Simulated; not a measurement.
CaCO₃ (R-3c, No. 167), treated with BLYP (plane waves, PAW).

From the output:

```
Crystal: 10 atoms, lattice volume = 129.554 Å³
Basis set: ecut = 520 eV, 3465 PW (Γ), exchange–correlation on 100×100×100 points (8 copies of the dense FFT grid, shifted against one another)
Bands: 42, of which v1, the nominal top of the filled ones, is band 32 counted from 1 (31 counted from 0)
Symmetry: 12 space group operations
Space group: R-3c (ITA 167), of the structure as read, at distance tolerance 5.1e-5 Å
k-points: 65 of 512
Functional: x = b88, c = lyp
SCF iter   1: F=—  HF=-7573.586609 eV  |F-HF|=—  |Δ(HF+E_count)|=         —  Δρ=1.31e-2  dr2=1.14e-1
SCF iter   2: F=—  HF=-7573.553183 eV  |F-HF|=—  |Δ(HF+E_count)|=   3.34e-2  Δρ=3.29e-3  dr2=7.17e-3
  ...
SCF iter   7: F=—  HF=-7573.551410 eV  |F-HF|=—  |Δ(HF+E_count)|=   1.14e-7  Δρ=1.43e-6  dr2=1.65e-9
SCF iter   8: F=-7573.551410 eV  HF=-7573.551410 eV  |F-HF|=3.00e-11  |Δ(HF+E_count)|=   1.76e-9  Δρ=2.27e-7  dr2=5.82e-11
SCF 1 converged in 8 iterations: F = -7573.551410 eV  dr2 = 5.82e-11
SCF converged after 8 iterations
Free energy (F): -7573.551410 eV
Internal energy: -7573.551410 eV  (E = F + TS)
E sigma→0 (E₀):  -7573.551410 eV
Fermi energy:    6.969104 eV
--- Forces (eV/Å), atoms counted from 1 ---
  atom   1  Ca     0.00000000     0.00000000     0.00000000
  atom   2  Ca     0.00000000     0.00000000     0.00000000
  atom   3  C      0.00000000     0.00000000     0.00000000
  atom   4  C      0.00000000    -0.00000000     0.00000000
  atom   5  O     -0.00000000    -0.00006326     0.00000000
  atom   6  O      0.00001345     0.00003163    -0.00005311
  atom   7  O     -0.00001345     0.00003163     0.00005311
  atom   8  O      0.00000000     0.00006326     0.00000000
  atom   9  O     -0.00001345    -0.00003163     0.00005311
  atom  10  O      0.00001345    -0.00003163    -0.00005311
--- Stress (GPa, compression-positive) ---
        0.006834       0.000000       0.001009
       -0.000000       0.002849      -0.000000
        0.001009       0.000000       0.003104
  P = ⅓ Tr σ = 0.0043 GPa (0.043 kbar)
```

Q: Write an input file that could have produced this run (the log leaves some choices open).

A: Several could match; the one computed here: 
Input:
```yaml
crystal:
  lattice:
    - [5.9867658206, -2.5382960682, 0.0040805511]
    - [5.9867658206, 2.5382960682, 0.0040805511]
    - [4.9076626278, 0.0, 4.2660492381]
  atoms:
    - { symbol: Ca, position: [0.0, 0.0, 0.0] }
    - { symbol: Ca, position: [0.5, 0.5, 0.5] }
    - { symbol: C, position: [0.25, 0.25, 0.25] }
    - { symbol: C, position: [0.75, 0.75, 0.75] }
    - { symbol: O, position: [0.9940441375, 0.5059558625, 0.25] }
    - { symbol: O, position: [0.25, 0.9940441375, 0.5059558625] }
    - { symbol: O, position: [0.5059558625, 0.25, 0.9940441375] }
    - { symbol: O, position: [0.0059558625, 0.4940441375, 0.75] }
    - { symbol: O, position: [0.75, 0.0059558625, 0.4940441375] }
    - { symbol: O, position: [0.4940441375, 0.75, 0.0059558625] }
basis:
  ecutwfc: 520
  ecutrho_ratio: 4
  xc_grid: 2
kpoints:
  mp_grid: { grid: [8, 8, 8] }
  band_path:
    path:
      - [0.0, 0.0, 0.0]
      - [-0.1, -0.1, -0.1]
      - [-0.2, -0.2, -0.2]
      - [-0.3, -0.3, -0.3]
      - [-0.4, -0.4, -0.4]
      - [-0.5, -0.5, -0.5]
      - [-0.5, -0.451527, -0.548473]
      - [-0.5, -0.403053, -0.596947]
      - [-0.5, -0.35458, -0.64542]
      - [-0.5, -0.306107, -0.693893]
      - [-0.5, -0.257634, -0.742366]
      - [-0.5, -0.20916, -0.79084]
      - [-0.20916, 0.20916, -0.5]
      - [-0.15687, 0.15687, -0.5]
      - [-0.10458, 0.10458, -0.5]
      - [-0.05229, 0.05229, -0.5]
      - [0.0, 0.0, -0.5]
      - [0.0, 0.0, -0.428571]
      - [0.0, 0.0, -0.357143]
      - [0.0, 0.0, -0.285714]
      - [0.0, 0.0, -0.214286]
      - [0.0, 0.0, -0.142857]
      - [0.0, 0.0, -0.071429]
      - [0.0, 0.044323, -0.044323]
      - [0.0, 0.088645, -0.088645]
      - [0.0, 0.132968, -0.132968]
      - [0.0, 0.17729, -0.17729]
      - [0.0, 0.221613, -0.221613]
      - [0.0, 0.265935, -0.265935]
      - [0.0, 0.310258, -0.310258]
      - [0.0, 0.35458, -0.35458]
      - [-0.35458, 0.0, -0.64542]
      - [-0.42729, 0.0, -0.57271]
      - [-0.5, 0.0, -0.5]
      - [-0.428571, 0.0, -0.428571]
      - [-0.357143, 0.0, -0.357143]
      - [-0.285714, 0.0, -0.285714]
      - [-0.214286, 0.0, -0.214286]
      - [-0.142857, 0.0, -0.142857]
      - [-0.071429, 0.0, -0.071429]
    npoints: 1
hamiltonian:
  xc: blyp
  dispersion: none
  pseudopotentials: { kind: paw }
scf:
  occupations: { method: fermi_dirac, width: 0.01 }
  convergence: { dr2_threshold: 0.000000001 }
output:
  forces: true
  stress: true
  eigenvalues: true
  write_bands: true
```

The PAW data were made under PBE.

Note: the volume lies 6 % above that of the published cell.

Computing time: very roughly 21 core-seconds.
